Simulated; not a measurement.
## How far each method lies from RCCSDT(Q) for [OH···H···SiH2], singlet

Geometry: a point of a hydrogen-transfer path between rigid fragments, not a stationary point.

```yaml
atoms:
  - { symbol: O, position_ang: [-1.9959, 0.0172, 0.0000] }
  - { symbol: H, position_ang: [-2.2452, 0.9438, 0.0000] }
  - { symbol: H, position_ang: [-0.6289, 0.0172, 0.0000] }
  - { symbol: Si, position_ang: [1.1161, 0.0172, 0.0000] }
  - { symbol: H, position_ang: [1.7283, -0.8571, 1.0900] }
  - { symbol: H, position_ang: [1.7283, -0.8571, -1.0900] }
```

Basis cc-pVDZ. Correlated methods freeze the noble-gas cores, which leaves 14 electrons in 46 orbitals. R marks a restricted (for open shells ROHF) determinant, U an unrestricted one. Active spaces: pair = (2e, 2o) about the gap.

Full CI isn't at hand for all of this; RCCSDT(Q) serves as the reference, and is uncertain by about the last step of the cluster series. The frozen core follows each run's orbitals, which can shift R against U totals by a few meV.

Unrestricted rows (U) aren't spin-pure: their determinants' ⟨S²⟩ exceeds S(S+1) by up to 0.90, so they mix in states of higher spin.

- UHF ⟨S²⟩: 0.895
- T1 diagnostic (RCCSD): 0.0271
- largest doubles amplitude (RCCSD): 0.176

```
                level  E − E(RCCSDT(Q)) (kcal/mol)  share of correlation (%)  wall time
                  RHF                       232.37                      0.00          –
                  UHF                       210.67                      9.34          –
                 RMP2                        31.27                     86.54          –
                 UMP2                        40.45                     82.59          –
                 CISD                        33.39                     85.63      1.8 s
                RCCSD                         9.51                     95.91          –
               UCCSD*                        10.63                     95.43          –
             RCCSD(T)                         1.98                     99.15      2.5 s
            UCCSD(T)*                         5.20                     97.76       15 s
              BCCD(T)                         2.07                     99.11      1.1 s
               RCCSDT                         1.00                     99.57          –
               UCCSDT                         1.52                     99.34          –
            UCCSDT(Q)                         0.14                     99.94    2.1 min
  CASSCF (pair space)                       206.38                     11.19          –
  NEVPT2 (pair space)                        25.98                     88.82     0.87 s
  MRCISD (pair space)                        23.88                     89.72          –
MRCISD+Q (pair space)                         3.64                     98.43      1.2 s
```

An asterisk marks runs whose energy the program itself flagged as in doubt.

The correlation energy at RCCSDT(Q), counted from RHF, is -10.077 eV. That run took 25 s on 1 thread of Arm Neoverse V1, shared host.

Times hold each run's SCF and search for its determinant on a shared host, so for small cases they say little of a method's own cost; they ran on 1 thread of Arm Neoverse V1.
